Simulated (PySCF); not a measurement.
# CCSDT(Q)/STO-6G run of ClNa (SMILES [Na][Cl])

Aim: the energy change on altering one bond length of ClNa at CCSDT(Q)/STO-6G, from 2 runs. 

Program for the calculation: PySCF 2.14.0.

**1. The structure to begin with**

The species is ClNa (2 atoms), typed as a singlet with charge 0. As SMILES, `[Na][Cl]`. The coordinates come from a PBE0-D4/def2-TZVP relaxation.

Bond lengths: Na1–Cl2 2.358 Å.

**2. A single-point energy at CCSDT(Q)/STO-6G**

File job.py:

```python
from pyscf import gto, scf, cc

mol = gto.M(
    atom='''
Na    -1.870073     0.574666    -0.976988
Cl     1.925820    -0.688238     0.984547
''',
    basis='sto-6g',
    unit='bohr',
    max_memory=1860,
    verbose=3,
)

hf = scf.RHF(mol)
hf.conv_tol = 1e-10
hf.kernel()
if not hf.converged:
    hf = hf.newton().run(hf.mo_coeff, hf.mo_occ)

mycc = cc.CCSDT(hf, frozen=6)
mycc.kernel()
e_bracket, e_q = mycc.ccsdt_q()
etot = mycc.e_tot + e_q
print('Final energy', etot)
```

On the command line:

```
$ OMP_NUM_THREADS=1 python job.py
```

Log:

```text
converged SCF energy = -619.308073386769
_make_eris_incore_RCCSDT

WARN: A large `blksize` is being used, which may cause large memory consumption
      for storing contraction intermediates. If memory is sufficient, consider using
      `pyscf.cc.rccsdt_highm.RCCSDT` instead.

RCCSDT converged
E(RCCSDT) = -619.3528750559933   E_corr = -0.04480166922422147
E_corr(same-spin) = -0.011679761173876
E_corr(oppo-spin) = -0.0331219080503455
_make_eris_incore_RCCSDT
Final energy -619.3527368037849
```

Run time: 2 s. Hardware: 1 thread of Arm Neoverse V1, shared host; peak memory 0.1 GiB.

**3. The distorted shape**

File job.py:

```python
from pyscf import gto, cc

mol = gto.Mole()
mol.atom = '''
Na    -2.629269     0.827252    -1.369305
Cl     1.925820    -0.688238     0.984547
'''
mol.verbose = 3
mol.spin = 0
mol.basis = 'sto-6g'
mol.max_memory = 1860
mol.unit = 'bohr'
mol.build()

mf = mol.RHF()
mf.conv_tol = 1e-10
mf.kernel()
if not mf.converged:
    mf = mf.newton().run(mf.mo_coeff, mf.mo_occ)

mycc = cc.CCSDT(mf, frozen=6)
mycc.kernel()
e_bracket, e_q = mycc.ccsdt_q()
etot = mycc.e_tot + e_q
print('Final energy', etot)
```

On the command line:

```
$ OMP_NUM_THREADS=1 python job.py
```

Log:

```text
converged SCF energy = -619.263392618906
_make_eris_incore_RCCSDT

WARN: A large `blksize` is being used, which may cause large memory consumption
      for storing contraction intermediates. If memory is sufficient, consider using
      `pyscf.cc.rccsdt_highm.RCCSDT` instead.

RCCSDT converged
E(RCCSDT) = -619.305965130828   E_corr = -0.04257251192241432
E_corr(same-spin) = -0.0111711901244502
E_corr(oppo-spin) = -0.0314013217979641
_make_eris_incore_RCCSDT
Final energy -619.3058258502018
```

Run time: 2.2 s. Hardware: 1 thread of Arm Neoverse V1, shared host; peak memory 0.12 GiB.

**4. Results**

At CCSDT(Q)/STO-6G, 6 core orbitals frozen:

| quantity | value |
| --- | --- |
| first shape: total energy | -619.35274 Eh |
| first shape: dipole moment (Hartree–Fock density) | 9.87 D |
| first shape: HOMO energy (Hartree–Fock orbitals) | -5.50 eV |
| first shape: LUMO energy (Hartree–Fock orbitals) | 10.67 eV |
| first shape: HOMO–LUMO gap (Hartree–Fock orbitals) | 16.17 eV |
| first shape: correlation energy (6 core orbitals frozen) | -44.7 mEh |
| first shape: T1 diagnostic | 0.005 |
| distorted shape: total energy | -619.30583 Eh |
| distorted shape: dipole moment (Hartree–Fock density) | 12.52 D |
| distorted shape: HOMO energy (Hartree–Fock orbitals) | -4.21 eV |
| distorted shape: LUMO energy (Hartree–Fock orbitals) | 9.25 eV |
| distorted shape: HOMO–LUMO gap (Hartree–Fock orbitals) | 13.46 eV |
| distorted shape: correlation energy (6 core orbitals frozen) | -42.4 mEh |
| distorted shape: T1 diagnostic | 0.005 |
| energy change with the Na1–Cl2 bond stretched from 2.358 to 2.829 Å | 1.277 eV |

In words: With the Na1–Cl2 bond stretched from 2.358 to 2.829 Å the energy rises by 1.28 eV (29 kcal/mol). The first shape isn't relaxed at this level, so the change isn't measured from a minimum.
